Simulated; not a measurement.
A run for the program: R-PBE0/def2-TZVPPD on CHN (SMILES C#N) with ghost functions, monomers drawn apart or pushed together. Files ending in .json are basis or fitting sets from the Basis Set Exchange.

Input:
```yaml
crystal:
  periodic: [false, false, false]
  atoms:
    - {symbol: C, position_ang: [0.63828342, -0.06264232, 6.61873569]}
    - {symbol: N, position_ang: [1.64696961, -0.60265501, 6.69012680]}
    - {symbol: H, position_ang: [-0.29928958, 0.43740590, 6.52930717]}
basis:
  gaussian:
    orbitals: def2-TZVPPD.json
    ghost_atoms:
      - {symbol: C, position_ang: [0.54166539, -0.45954345, 1.10028371]}
      - {symbol: Cl, position_ang: [-1.00396213, 0.40608183, 1.41868456]}
      - {symbol: H, position_ang: [0.30404854, -1.39275859, 0.59959812]}
      - {symbol: H, position_ang: [1.15361952, 0.17352821, 0.46564768]}
      - {symbol: H, position_ang: [1.02877986, -0.64237881, 2.05279912]}
hamiltonian:
  xc: {name: PBE0}
scf: {lower_state_search: off}
```

The log:

```
WARN dft: RAYON_NUM_THREADS=1 ignored (pool sized by the plan → 1); use --threads N
Functional definition: PBE0
these checks for a lower state are left out or cut short: stability, starts, cluster_reference, orbital_swaps, neighbouring_geometries, increment
integrals: 0.11 GiB planned
1047 factors; their error is unknown
mean field: 0.95 GiB planned
mean field evaluation 1: about -2536.8231 eV, gradient 4.0e1 eV
mean field evaluation 2: about -2531.2655 eV, gradient 6.3e1 eV
mean field evaluation 4: about -2540.0639 eV, gradient 1.6e0 eV
mean field evaluation 8: about -2540.0740 eV, gradient 1.7e-2 eV
mean field -2540.07404556 eV, -93.3459994502 hartree, gradient 8.1e-6 eV, S^2 0.000000; 0 other end points of the search recorded, 0 dependent functions left out
reference -2540.07406903 eV, -93.3460003127 hartree; 7, 7 occupied and 223, 223 virtual orbitals, 1047 factors
Total energy: -2540.07406903 eV, -93.3460003127 hartree
Checks for a lower state left out: stability, starts, cluster_reference, orbital_swaps, neighbouring_geometries, increment
```

The calculation finished and met its thresholds.

Cost: roughly 2.2 core-seconds.
